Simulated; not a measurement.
An input meant for MgMeCl (CH3ClMg) (charge 0, singlet; atoms displaced at random, 0.15 Å in each coordinate).

```yaml
crystal:
  periodic: [false, false, false]
  atoms:
    - {symbol: Mg, position_ang: [-0.050895, -0.084991, -1.373013]}
    - {symbol: C, position_ang: [0.056270, 0.023208, 0.512011]}
    - {symbol: H, position_ang: [-0.542321, 0.948287, 1.267901]}
    - {symbol: H, position_ang: [0.710626, -0.125704, 1.526592]}
    - {symbol: H, position_ang: [-0.685161, -0.847236, 1.532555]}
    - {symbol: Cl, position_ang: [-0.063192, -0.034838, -3.342096]}
basis:
  gaussian: {orbitals: pcseg-2, nuclear_model: gaussian}
hamiltonian: {xc: {name: BHLYP}, dispersion: d3bj}
kpoints: {mp_grid: {grid: [2, 2, 2]}}
output: {forces: true}
```

```sh
$ dft run in.yaml --threads 4 --pin off --events-out ev --progress --plain --max-ram 3916MiB
```

It prints (some lines left out):

```
Error: invalid value for `basis.gaussian`: such a run doesn't read kpoints; remove what it names
```

In this input the input holds a key that doesn't belong there. The program refused the input.

The run behind this (6 atoms in its input) lasted 0.05 s of wall time on 4 threads of Intel Xeon at 2.5 GHz. The host was shared, and the program was a development build.
